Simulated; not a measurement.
in.yaml

```yaml
crystal:
  periodic: [false, false, false]
  atoms:
    - {symbol: Ge, position_ang: [0.083459, 0.316439, 1.309510]}
    - {symbol: Ge, position_ang: [-0.081415, 0.324813, -1.308672]}
    - {symbol: P, position_ang: [-0.004794, -1.503873, -0.001965]}
basis:
  gaussian: {orbitals: cc-pVDZ, fitting: {mean_field: def2-universal-jkfit}}
magnetization: {spin_polarized: false, initial_magnetization: 1}
correlation: {method: fic_mrcisd_q, electrons: outside_noble_gas, active_space: {window: {electrons: 4, orbitals: 3}}}
```

```sh
$ dft run in.yaml --threads 1 --pin off --events-out ev --progress --plain --max-ram 2393MiB
```

**Question.** One thing in this input was set wrong on purpose, beside settings that are merely unusual. What is the gravest fault, and what does the program do?

**Answer.** Impossible active window. How the run ends: stopped by an error.
```
660 factors; integrals over basis functions are off by at most 9.4e-3 eV
mean field evaluation 1: about -122216.3735 eV, gradient 1.4e1 eV
mean field evaluation 2: about -122216.7520 eV, gradient 1.1e1 eV
mean field evaluation 4: about -122217.3130 eV, gradient 4.1e-1 eV
mean field evaluation 8: about -122215.1904 eV, gradient 1.0e1 eV
mean field evaluation 16: about -122216.3884 eV, gradient 1.8e0 eV
mean field -122217.31732914 eV, -4491.4035699729 hartree, gradient 1.7e-6 eV, S^2 0.750000; 4 other end points of the search recorded, 0 dependent functions left out
reference -122217.31732914 eV, -4491.4035699729 hartree; 40, 39 occupied and 32, 33 virtual orbitals, 660 factors
Error: 4 electrons in 3 orbitals form no window around the highest filled level of the reference
```

Cost: a run of the calculation behind this (3 atoms in its input) lasted 6.5 s of wall time on one thread of Arm Neoverse V1. The host was shared with other jobs. The program was a development build.
